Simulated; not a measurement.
**How far each method lies from UCCSDT(Q) for S₂F, quartet**

Geometry: displaced at random from a stationary point.

```tsv
atom	x (Å)	y (Å)	z (Å)
F	-0.0154	-0.0090	1.8317
S	-0.0163	-0.0252	0.0805
S	0.0317	0.0342	-1.9122
```

Basis cc-pVDZ. Only valence electrons are correlated (noble-gas cores frozen), which leaves 19 electrons in 39 orbitals. Prefix R: restricted or restricted open-shell reference; prefix U: unrestricted. Active spaces: valence = (17e, 11o, short of the full valence) chosen from the atoms' valence shells.

Full CI isn't at hand for all of this; UCCSDT(Q) serves as the reference, and is uncertain by about the last step of the cluster series. The frozen core follows each run's orbitals, which can shift R against U totals by a few meV.

The UHF ⟨S²⟩ is 3.826, the T1 diagnostic (RCCSD) is 0.0296 and the largest doubles amplitude (RCCSD) is 0.100. The T1 diagnostic (UCCSD) is 0.0263.

```json
{"level": "RHF", "E − E(UCCSDT(Q)) (meV)": "13496", "share of correlation (%)": "0.00", "wall time": "–"}
{"level": "UHF", "E − E(UCCSDT(Q)) (meV)": "12856", "share of correlation (%)": "4.75", "wall time": "–"}
{"level": "RMP2", "E − E(UCCSDT(Q)) (meV)": "851", "share of correlation (%)": "93.69", "wall time": "–"}
{"level": "UMP2", "E − E(UCCSDT(Q)) (meV)": "1301", "share of correlation (%)": "90.36", "wall time": "–"}
{"level": "RCCSD", "E − E(UCCSDT(Q)) (meV)": "559", "share of correlation (%)": "95.86", "wall time": "–"}
{"level": "UCCSD", "E − E(UCCSDT(Q)) (meV)": "522", "share of correlation (%)": "96.14", "wall time": "–"}
{"level": "RCCSD(T)", "E − E(UCCSDT(Q)) (meV)": "91", "share of correlation (%)": "99.33", "wall time": "26 s"}
{"level": "UCCSD(T)", "E − E(UCCSDT(Q)) (meV)": "99", "share of correlation (%)": "99.27", "wall time": "52 s"}
{"level": "BCCD(T)", "E − E(UCCSDT(Q)) (meV)": "90", "share of correlation (%)": "99.34", "wall time": "21 s"}
{"level": "RCCSDT", "E − E(UCCSDT(Q)) (meV)": "65", "share of correlation (%)": "99.52", "wall time": "–"}
{"level": "UCCSDT", "E − E(UCCSDT(Q)) (meV)": "58", "share of correlation (%)": "99.57", "wall time": "–"}
{"level": "RCCSDT(Q)", "E − E(UCCSDT(Q)) (meV)": "4", "share of correlation (%)": "99.97", "wall time": "2.2 min"}
{"level": "CASSCF (valence space)", "E − E(UCCSDT(Q)) (meV)": "11452", "share of correlation (%)": "15.15", "wall time": "–"}
{"level": "NEVPT2 (valence space)", "E − E(UCCSDT(Q)) (meV)": "1775", "share of correlation (%)": "86.85", "wall time": "10 s"}
{"level": "NEVPT4(SD) (valence space)", "E − E(UCCSDT(Q)) (meV)": "208", "share of correlation (%)": "98.46", "wall time": "16 s"}
{"level": "MRCISD (valence space)", "E − E(UCCSDT(Q)) (meV)": "1426", "share of correlation (%)": "89.43", "wall time": "–"}
{"level": "MRCISD+Q (valence space)", "E − E(UCCSDT(Q)) (meV)": "255", "share of correlation (%)": "98.11", "wall time": "18 s"}
```

The correlation energy at UCCSDT(Q), counted from RHF, is -13.496 eV. That run took 1.7 min on 1 thread of Arm Neoverse V1, shared host.

Run but not shown, since their state or frozen core can't be matched to the reference's or they repeat it: CISD.

Times hold each run's SCF and search for its determinant on a shared host, so for small cases they say little of a method's own cost; they ran on 1 thread of Arm Neoverse V1.

Natural occupations of CASSCF (valence space) about the gap: 1.956 1.947 1.049 1.049 1.013 0.050; effectively unpaired electrons, Σ n²(2−n)², 3.03.
